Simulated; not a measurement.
Reaction: C2H5Cl (SMILES CCCl) → C2H4Cl (SMILES Cl[CH]C, doublet) + H (doublet) (the C-H bond breaks)
Each species at its own B3LYP-D3(BJ)/def2-TZVP minimum.

Total energies in hartree. Radicals and triplets start from unrestricted determinants; spin-orbit coupling is neglected. Correlated methods leave the cores frozen. No relativity. Where a partner has so few electrons that a lower coupled-cluster level is exact, that level stands in.

| species | HF/cc-pV(T+d)Z | CCSD(T)/cc-pV(T+d)Z | HF/cc-pV(Q+d)Z | CCSD(T)/cc-pV(Q+d)Z | CCSD(T)/cc-pV(D+d)Z | CCSDT(Q)/cc-pV(D+d)Z |
|---|---|---|---|---|---|---|
| 1: C2H5Cl (SMILES CCCl) | -538.19992 | -538.81133 | -538.20875 | -538.85913 | -538.64789 | -538.64948 |
| 2: C2H4Cl (SMILES C[CH]Cl, doublet) | -537.57109 | -538.14570 | -537.57990 | -538.19233 | -537.98845 | -537.99019 |
| 3: H (doublet) | -0.49981 | -0.49981 | -0.49995 | -0.49995 | -0.49928 | -0.49928 |

**Question.** Work out the bond dissociation energy (enthalpy at 298 K, B3LYP-D3(BJ) rigid-rotor harmonic-oscillator terms) in kJ/mol: take Hartree-Fock from cc-pV(Q+d)Z, extrapolate the CCSD(T) correlation energy as X^-3 (X = 3, 4), and add CCSDT(Q) - CCSD(T) in cc-pV(D+d)Z. The further terms named in the bracket sum to -0.01196 hartree. 1 hartree = 2625.5 kJ/mol.

**Answer.** 
Species 1: correlation (64·(-0.65038) - 27·(-0.61141))/37 = -0.67882; step -0.00159; E1 = -538.20875 + (-0.67882) + (-0.00159) = -538.88916
Species 2: correlation (64·(-0.61243) - 27·(-0.57461))/37 = -0.64003; step -0.00174; E2 = -537.57990 + (-0.64003) + (-0.00174) = -538.22167
Species 3: correlation (64·(0.00000) - 27·(0.00000))/37 = 0.00000; step +0.00000; E3 = -0.49995 + (0.00000) + (+0.00000) = -0.49995
-1·E1 +1·E2 +1·E3 -0.01196 = 0.15558 hartree = 408.5 kJ/mol.
